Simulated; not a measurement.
Chalcopyrite CdSnP₂ was calculated with PBE-D4 (PAW).

Run with plane-wave cutoff 520 eV, 8×8×8 k mesh, Fermi–Dirac smearing 0.01 eV, scalar-relativistic PAW data made under PBE.

Shape and atoms are relaxed at each volume.

Pressure at four volumes; x = ln(V/25.216 Å³). One pressure is withheld.

```json
[
 {"V (Å³/atom)": "24.208", "x": "-0.0408", "P (GPa)": "?"},
 {"V (Å³/atom)": "24.712", "x": "-0.0202", "P (GPa)": "1.33"},
 {"V (Å³/atom)": "25.216", "x": "0.0000", "P (GPa)": "-0.02"},
 {"V (Å³/atom)": "26.225", "x": "0.0392", "P (GPa)": "-2.29"}
]
```

Question: Pass a parabola P(x) through the three rows shown, estimate the bulk modulus and its pressure derivative near zero pressure, and predict the withheld pressure.

Answer: Slopes between the rows: (-0.02 − (1.33))/(0.0000 − (-0.0202)) = -66.83 and (-2.29 − (-0.02))/(0.0392 − (0.0000)) = -57.91 GPa. Their difference over the span 0.0594 is c = 8.92/0.0594 = 150.2 GPa, so P(x) = 1.33 + (-66.83)(x − (-0.0202)) + 150.2 (x − (-0.0202))(x − (0.0000)). At the middle row B = −dP/dx = −[-66.83 + 150.2 × 0.0202] = 63.8 GPa, and B′ = dB/dP = 2c/B = 4.7. At x = -0.0408 the parabola gives 2.83 GPa; the run gives 2.84 GPa. The Birch–Murnaghan fit to the energies at all volumes has B0 = 63.6 GPa and B′ = 4.7.

Note: the relaxation could not lower the start's symmetry, so the cell can be a saddle point above a distorted one; the bulk modulus comes from volumes at which shape and atoms were relaxed.

Spin–orbit coupling is not included.
